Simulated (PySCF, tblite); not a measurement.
# C3H6O, a complex of two parts: NMR shifts, interaction energy, spin-spin couplings and core binding energies, part 2 of 3

tblite 0.8.0 and PySCF 2.14.0. Atoms count from 0, parts from 1. Earlier steps stand in the parts before.

## 5. Counterpoise and decomposition: wB97M-D3(BJ)/def2-TZVPD

What the job is given:

```
{"job": {"kind": "inter", "xc": "wB97M-D3(BJ)", "basis": "def2-TZVPD", "pairs": false}, "charge": 0, "multiplicity": 1, "parts": [{"atoms": "0-5", "charge": 0, "multiplicity": 1}, {"atoms": "6-9", "charge": 0, "multiplicity": 1}]}
C     -0.179127    -0.044210     0.006088
O      1.029603     0.666195    -0.022075
H     -0.255168    -0.779476    -0.814432
H     -0.994315     0.681885    -0.110843
H     -0.333165    -0.574933     0.963390
H      1.759552     0.039264     0.025328
C      3.361271    -1.686352    -0.507367
C      2.955248    -2.000697     0.587311
H      3.725817    -1.409994    -1.479734
H      2.596564    -2.280456     1.560721
```

Method: wB97M-D3(BJ)/def2-TZVPD interaction energy, counterpoise and uncorrected, gas phase.

Log:

```text
part 1, own basis, geometry of the cluster
coarse grid: 20248 points
cycle   1  E = -115.7314169913  dE =  7.248e-02  |g| = 5.626e-01  |ddm| = 1.532e+00
cycle   2  E = -115.7263218013  dE =  5.095e-03  |g| = 6.279e-01  |ddm| = 6.688e-01
cycle   3  E = -115.7899676941  dE = -6.365e-02  |g| = 2.869e-02  |ddm| = 2.824e-01
cycle   4  E = -115.7901267716  dE = -1.591e-04  |g| = 6.717e-03  |ddm| = 3.244e-02
cycle   5  E = -115.7901394238  dE = -1.265e-05  |g| = 1.513e-03  |ddm| = 1.021e-02
cycle   6  E = -115.7901400407  dE = -6.169e-07  |g| = 5.729e-04  |ddm| = 2.220e-03
final grid: 43904 points
cycle   7  E = -115.7901348892  dE = -7.379e-08  |g| = 4.659e-04  |ddm| = 2.185e-03
cycle   8  E = -115.7901349123  dE = -2.317e-08  |g| = 3.473e-04  |ddm| = 5.878e-04
cycle   9  E = -115.7901349385  dE = -2.619e-08  |g| = 1.585e-05  |ddm| = 2.016e-04
cycle  10  E = -115.7901349386  dE = -9.533e-11  |g| = 1.371e-05  |ddm| = 4.137e-05
converged SCF energy = -115.7901349386

part 2, own basis, geometry of the cluster
coarse grid: 15304 points
cycle   1  E = -77.3670335912  dE =  9.018e-02  |g| = 2.297e-01  |ddm| = 4.053e+00
cycle   2  E = -77.3787256124  dE = -1.169e-02  |g| = 1.092e-01  |ddm| = 9.321e-01
cycle   3  E = -77.3815864815  dE = -2.861e-03  |g| = 1.652e-02  |ddm| = 1.566e-01
cycle   4  E = -77.3816699121  dE = -8.343e-05  |g| = 2.271e-03  |ddm| = 3.016e-01
cycle   5  E = -77.3816722586  dE = -2.346e-06  |g| = 2.446e-04  |ddm| = 1.946e-02
final grid: 33160 points
cycle   6  E = -77.3816854063  dE = -4.552e-08  |g| = 1.131e-04  |ddm| = 6.995e-03
cycle   7  E = -77.3816854087  dE = -2.332e-09  |g| = 1.170e-04  |ddm| = 1.012e-03
cycle   8  E = -77.3816854119  dE = -3.257e-09  |g| = 2.178e-05  |ddm| = 2.052e-04
cycle   9  E = -77.3816854122  dE = -2.302e-10  |g| = 4.275e-06  |ddm| = 3.330e-04
converged SCF energy = -77.3816854122

part 1, own basis, relaxed alone
coarse grid: 20248 points
cycle   1  E = -115.7313906695  dE =  7.127e-02  |g| = 5.636e-01  |ddm| = 1.531e+00
cycle   2  E = -115.7261925908  dE =  5.198e-03  |g| = 6.290e-01  |ddm| = 6.639e-01
cycle   3  E = -115.7900669635  dE = -6.387e-02  |g| = 2.853e-02  |ddm| = 2.811e-01
cycle   4  E = -115.7902251989  dE = -1.582e-04  |g| = 6.698e-03  |ddm| = 3.251e-02
cycle   5  E = -115.7902378138  dE = -1.261e-05  |g| = 1.490e-03  |ddm| = 1.016e-02
cycle   6  E = -115.7902384197  dE = -6.059e-07  |g| = 5.702e-04  |ddm| = 2.213e-03
final grid: 43904 points
cycle   7  E = -115.7902255316  dE = -7.277e-08  |g| = 4.667e-04  |ddm| = 2.227e-03
cycle   8  E = -115.7902255547  dE = -2.313e-08  |g| = 3.484e-04  |ddm| = 5.561e-04
cycle   9  E = -115.7902255810  dE = -2.630e-08  |g| = 1.585e-05  |ddm| = 2.058e-04
cycle  10  E = -115.7902255811  dE = -9.004e-11  |g| = 1.344e-05  |ddm| = 4.381e-05
converged SCF energy = -115.7902255811

part 2, own basis, relaxed alone
coarse grid: 15304 points
cycle   1  E = -77.3670544092  dE =  9.289e-02  |g| = 2.304e-01  |ddm| = 4.131e+00
cycle   2  E = -77.3787797533  dE = -1.173e-02  |g| = 1.098e-01  |ddm| = 9.643e-01
cycle   3  E = -77.3816665533  dE = -2.887e-03  |g| = 1.648e-02  |ddm| = 1.637e-01
cycle   4  E = -77.3817496657  dE = -8.311e-05  |g| = 2.266e-03  |ddm| = 3.067e-01
cycle   5  E = -77.3817520036  dE = -2.338e-06  |g| = 2.362e-04  |ddm| = 1.963e-02
final grid: 33160 points
cycle   6  E = -77.3817667972  dE = -4.889e-08  |g| = 7.641e-05  |ddm| = 1.325e-02
cycle   7  E = -77.3817668011  dE = -3.899e-09  |g| = 2.312e-05  |ddm| = 2.914e-03
cycle   8  E = -77.3817668015  dE = -3.847e-10  |g| = 1.201e-05  |ddm| = 6.470e-04
converged SCF energy = -77.3817668015

cluster
final grid: 77064 points
cycle   1  E = -193.1746576212  dE = -2.748e-03  |g| = 1.890e-02  |ddm| = 1.148e+00
cycle   2  E = -193.1748325493  dE = -1.749e-04  |g| = 9.974e-03  |ddm| = 1.874e-01
cycle   3  E = -193.1748548644  dE = -2.232e-05  |g| = 5.667e-03  |ddm| = 3.269e-02
cycle   4  E = -193.1748632775  dE = -8.413e-06  |g| = 1.055e-03  |ddm| = 1.707e-02
cycle   5  E = -193.1748637824  dE = -5.049e-07  |g| = 4.136e-04  |ddm| = 4.699e-03
cycle   6  E = -193.1748638301  dE = -4.774e-08  |g| = 1.892e-04  |ddm| = 1.171e-03
cycle   7  E = -193.1748638424  dE = -1.229e-08  |g| = 3.961e-05  |ddm| = 6.551e-04
cycle   8  E = -193.1748638430  dE = -5.425e-10  |g| = 9.287e-06  |ddm| = 8.331e-05
converged SCF energy = -193.1748638430

part 1 in the basis of the cluster
final grid: 77064 points
cycle   1  E = -115.7901777488  dE = -4.442e-05  |g| = 1.073e-03  |ddm| = 3.792e-01
cycle   2  E = -115.7901783974  dE = -6.487e-07  |g| = 1.658e-04  |ddm| = 4.400e-02
cycle   3  E = -115.7901784202  dE = -2.272e-08  |g| = 3.634e-05  |ddm| = 6.742e-03
cycle   4  E = -115.7901784205  dE = -3.544e-10  |g| = 2.652e-05  |ddm| = 2.497e-04
converged SCF energy = -115.7901784205

part 2 in the basis of the cluster
final grid: 77064 points
cycle   1  E = -77.3817676860  dE = -8.252e-05  |g| = 1.992e-03  |ddm| = 3.844e-01
cycle   2  E = -77.3817719071  dE = -4.221e-06  |g| = 4.806e-04  |ddm| = 5.397e-02
cycle   3  E = -77.3817721957  dE = -2.886e-07  |g| = 1.159e-04  |ddm| = 1.310e-02
cycle   4  E = -77.3817721998  dE = -4.146e-09  |g| = 1.943e-05  |ddm| = 1.099e-03
cycle   5  E = -77.3817722002  dE = -3.184e-10  |g| = 4.117e-06  |ddm| = 4.260e-04
converged SCF energy = -77.3817722002

Interaction energy (kcal/mol)
  counterpoise       -3.081
  uncorrected        -3.164
  dispersion part    -1.253
  deformation         0.106
  binding            -2.975

Decomposition of the uncorrected value (kcal/mol)
  electrostatic      -4.115
  Pauli               4.057
  orbital            -1.854
  dispersion         -1.253

Charge of each part in the cluster: -0.013 0.013
```

It took 51 s on 1 thread of Arm Neoverse V1, shared host; peak memory 0.64 GiB.

Contacts at this geometry (a selection, picked against the atoms' radii; other short pairs can be missing):

```
  atoms  distance (Å)  kind (by distance and angle)  angle (°)
H5···C6          2.41  inside the van der Waals sum          –
```

The decomposition goes in steps from the parts' own densities: electrostatics between them unchanged, then the rise on making their orbitals orthogonal (called Pauli here; it holds the exchange-correlation between the parts too, so it can be small or negative at long range), then orbital relaxation, then the dispersion term. Charges of the parts share the cluster's density out in proportion to the parts' own densities.

The SCF energies in the log hold no dispersion term; the tabulated energies do.

The parts:

```
part  SMILES  deformation (kcal/mol)  HOMO alone (eV)  charge in the cluster (e)
   1      CO                    0.05           -10.52                     -0.013
   2     C#C                    0.05           -10.79                      0.013
```

0.07 electrons are displaced on forming the cluster; the change lies nearest to O1 19 %; C6, C7 about 16 % each; H5 14 %; H8, H9 about 8 % each.

## 6. Interaction energy: PBE0-D3(BJ)/def2-TZVPD

What the job is given:

```
{"job": {"kind": "inter", "xc": "PBE0", "basis": "def2-TZVPD", "disp": "d3bj"}, "charge": 0, "multiplicity": 1, "parts": [{"atoms": "0-5", "charge": 0, "multiplicity": 1}, {"atoms": "6-9", "charge": 0, "multiplicity": 1}]}
C     -0.179127    -0.044210     0.006088
O      1.029603     0.666195    -0.022075
H     -0.255168    -0.779476    -0.814432
H     -0.994315     0.681885    -0.110843
H     -0.333165    -0.574933     0.963390
H      1.759552     0.039264     0.025328
C      3.361271    -1.686352    -0.507367
C      2.955248    -2.000697     0.587311
H      3.725817    -1.409994    -1.479734
H      2.596564    -2.280456     1.560721
```

Method: PBE0-D3(BJ)/def2-TZVPD interaction energy, counterpoise and uncorrected, gas phase.

Log:

```text
part 1, own basis, geometry of the cluster
coarse grid: 4656 points
cycle   1  E = -115.5794039161  dE =  6.316e-02  |g| = 5.852e-01  |ddm| = 1.553e+00
cycle   2  E = -115.4917024349  dE =  8.770e-02  |g| = 9.131e-01  |ddm| = 8.452e-01
cycle   3  E = -115.6418344990  dE = -1.501e-01  |g| = 4.527e-02  |ddm| = 4.771e-01
cycle   4  E = -115.6421601256  dE = -3.256e-04  |g| = 1.790e-02  |ddm| = 3.335e-02
cycle   5  E = -115.6422284489  dE = -6.832e-05  |g| = 4.989e-03  |ddm| = 1.207e-02
cycle   6  E = -115.6422337802  dE = -5.331e-06  |g| = 3.273e-04  |ddm| = 3.582e-03
final grid: 43904 points
cycle   7  E = -115.6392775850  dE = -2.369e-05  |g| = 6.992e-03  |ddm| = 6.530e-02
cycle   8  E = -115.6392703573  dE =  7.228e-06  |g| = 9.460e-03  |ddm| = 7.767e-03
cycle   9  E = -115.6392864579  dE = -1.610e-05  |g| = 8.426e-04  |ddm| = 4.375e-03
cycle  10  E = -115.6392865925  dE = -1.346e-07  |g| = 1.432e-04  |ddm| = 5.491e-04
cycle  11  E = -115.6392865969  dE = -4.474e-09  |g| = 1.632e-05  |ddm| = 9.184e-05
cycle  12  E = -115.6392865970  dE = -4.889e-11  |g| = 2.430e-06  |ddm| = 1.670e-05
converged SCF energy = -115.6392865970

part 2, own basis, geometry of the cluster
coarse grid: 3416 points
cycle   1  E = -77.2343861696  dE =  9.615e-02  |g| = 3.129e-01  |ddm| = 2.034e+00
cycle   2  E = -77.2384497859  dE = -4.064e-03  |g| = 2.804e-01  |ddm| = 7.869e-01
cycle   3  E = -77.2595201365  dE = -2.107e-02  |g| = 1.422e-02  |ddm| = 3.269e-01
cycle   4  E = -77.2595718178  dE = -5.168e-05  |g| = 1.752e-03  |ddm| = 1.124e-01
cycle   5  E = -77.2595724083  dE = -5.906e-07  |g| = 3.642e-04  |ddm| = 2.830e-03
final grid: 33160 points
cycle   6  E = -77.2560704926  dE = -1.399e-05  |g| = 3.256e-03  |ddm| = 1.023e-01
cycle   7  E = -77.2560703568  dE =  1.358e-07  |g| = 3.301e-03  |ddm| = 7.320e-03
cycle   8  E = -77.2560728918  dE = -2.535e-06  |g| = 1.137e-03  |ddm| = 5.314e-03
cycle   9  E = -77.2560732063  dE = -3.145e-07  |g| = 2.295e-04  |ddm| = 1.046e-03
cycle  10  E = -77.2560732196  dE = -1.323e-08  |g| = 8.588e-06  |ddm| = 3.866e-04
cycle  11  E = -77.2560732196  dE = -1.400e-11  |g| = 5.763e-07  |ddm| = 4.768e-05
converged SCF energy = -77.2560732196

part 1, own basis, relaxed alone
coarse grid: 4656 points
cycle   1  E = -115.5793426062  dE =  6.211e-02  |g| = 5.865e-01  |ddm| = 1.556e+00
cycle   2  E = -115.4914845917  dE =  8.786e-02  |g| = 9.143e-01  |ddm| = 8.432e-01
cycle   3  E = -115.6419094797  dE = -1.504e-01  |g| = 4.542e-02  |ddm| = 4.753e-01
cycle   4  E = -115.6422372936  dE = -3.278e-04  |g| = 1.801e-02  |ddm| = 3.326e-02
cycle   5  E = -115.6423066362  dE = -6.934e-05  |g| = 4.968e-03  |ddm| = 1.211e-02
cycle   6  E = -115.6423119212  dE = -5.285e-06  |g| = 3.240e-04  |ddm| = 3.591e-03
final grid: 43904 points
cycle   7  E = -115.6393361279  dE = -2.477e-05  |g| = 6.942e-03  |ddm| = 6.716e-02
cycle   8  E = -115.6393291906  dE =  6.937e-06  |g| = 9.327e-03  |ddm| = 7.732e-03
cycle   9  E = -115.6393450012  dE = -1.581e-05  |g| = 8.530e-04  |ddm| = 4.314e-03
cycle  10  E = -115.6393451381  dE = -1.369e-07  |g| = 1.473e-04  |ddm| = 5.496e-04
cycle  11  E = -115.6393451428  dE = -4.630e-09  |g| = 1.568e-05  |ddm| = 9.564e-05
cycle  12  E = -115.6393451428  dE = -4.337e-11  |g| = 2.235e-06  |ddm| = 1.520e-05
converged SCF energy = -115.6393451428

part 2, own basis, relaxed alone
coarse grid: 3416 points
cycle   1  E = -77.2344726205  dE =  9.833e-02  |g| = 3.138e-01  |ddm| = 2.068e+00
cycle   2  E = -77.2385520990  dE = -4.079e-03  |g| = 2.813e-01  |ddm| = 7.900e-01
cycle   3  E = -77.2597346442  dE = -2.118e-02  |g| = 1.420e-02  |ddm| = 3.299e-01
cycle   4  E = -77.2597861802  dE = -5.154e-05  |g| = 1.741e-03  |ddm| = 1.141e-01
cycle   5  E = -77.2597867924  dE = -6.122e-07  |g| = 7.431e-05  |ddm| = 2.874e-03
final grid: 33160 points
cycle   6  E = -77.2561390895  dE = -1.415e-05  |g| = 3.159e-03  |ddm| = 8.639e-02
cycle   7  E = -77.2561396303  dE = -5.407e-07  |g| = 2.760e-03  |ddm| = 8.131e-03
cycle   8  E = -77.2561416562  dE = -2.026e-06  |g| = 1.323e-04  |ddm| = 5.615e-03
cycle   9  E = -77.2561416594  dE = -3.146e-09  |g| = 4.613e-05  |ddm| = 7.862e-04
cycle  10  E = -77.2561416596  dE = -1.704e-10  |g| = 3.786e-05  |ddm| = 7.023e-05
cycle  11  E = -77.2561416599  dE = -3.614e-10  |g| = 6.185e-07  |ddm| = 4.225e-05
converged SCF energy = -77.2561416599

cluster
final grid: 77064 points
cycle   1  E = -192.8990169819  dE = -3.203e-03  |g| = 1.971e-02  |ddm| = 8.467e-01
cycle   2  E = -192.8990820908  dE = -6.511e-05  |g| = 1.603e-02  |ddm| = 9.511e-02
cycle   3  E = -192.8991260420  dE = -4.395e-05  |g| = 6.736e-03  |ddm| = 2.376e-02
cycle   4  E = -192.8991345845  dE = -8.542e-06  |g| = 1.720e-03  |ddm| = 5.871e-03
cycle   5  E = -192.8991350249  dE = -4.404e-07  |g| = 1.204e-03  |ddm| = 3.056e-03
cycle   6  E = -192.8991353679  dE = -3.430e-07  |g| = 1.126e-04  |ddm| = 1.675e-03
cycle   7  E = -192.8991353707  dE = -2.826e-09  |g| = 2.294e-05  |ddm| = 2.524e-04
cycle   8  E = -192.8991353708  dE = -1.156e-10  |g| = 8.082e-06  |ddm| = 8.487e-05
converged SCF energy = -192.8991353708

part 1 in the basis of the cluster
final grid: 77064 points
cycle   1  E = -115.6393270725  dE = -4.115e-05  |g| = 3.325e-04  |ddm| = 3.672e-01
cycle   2  E = -115.6393271225  dE = -4.997e-08  |g| = 3.561e-05  |ddm| = 1.181e-02
cycle   3  E = -115.6393271227  dE = -2.229e-10  |g| = 2.653e-05  |ddm| = 5.392e-04
converged SCF energy = -115.6393271227

part 2 in the basis of the cluster
final grid: 77064 points
cycle   1  E = -77.2561388120  dE = -6.589e-05  |g| = 7.151e-04  |ddm| = 3.814e-01
cycle   2  E = -77.2561392233  dE = -4.113e-07  |g| = 2.983e-04  |ddm| = 1.688e-02
cycle   3  E = -77.2561392439  dE = -2.066e-08  |g| = 1.573e-04  |ddm| = 1.508e-03
cycle   4  E = -77.2561392507  dE = -6.748e-09  |g| = 3.901e-06  |ddm| = 2.843e-04
cycle   5  E = -77.2561392507  dE =  7.219e-12  |g| = 6.841e-06  |ddm| = 1.657e-05
converged SCF energy = -77.2561392507

Interaction energy (kcal/mol)
  counterpoise       -3.262
  uncorrected        -3.329
  dispersion part    -0.959
  deformation         0.079
  binding            -3.182

Decomposition of the uncorrected value (kcal/mol)
  electrostatic      -3.974
  Pauli               3.688
  orbital            -2.084
  dispersion         -0.959

Charge of each part in the cluster: -0.014 0.014
```

Wall time 21 s (1 thread of Arm Neoverse V1, shared host); peak memory 0.61 GiB.

Counterpoise interaction energy: -3.26 kcal/mol.

[end of part 2 of 3]
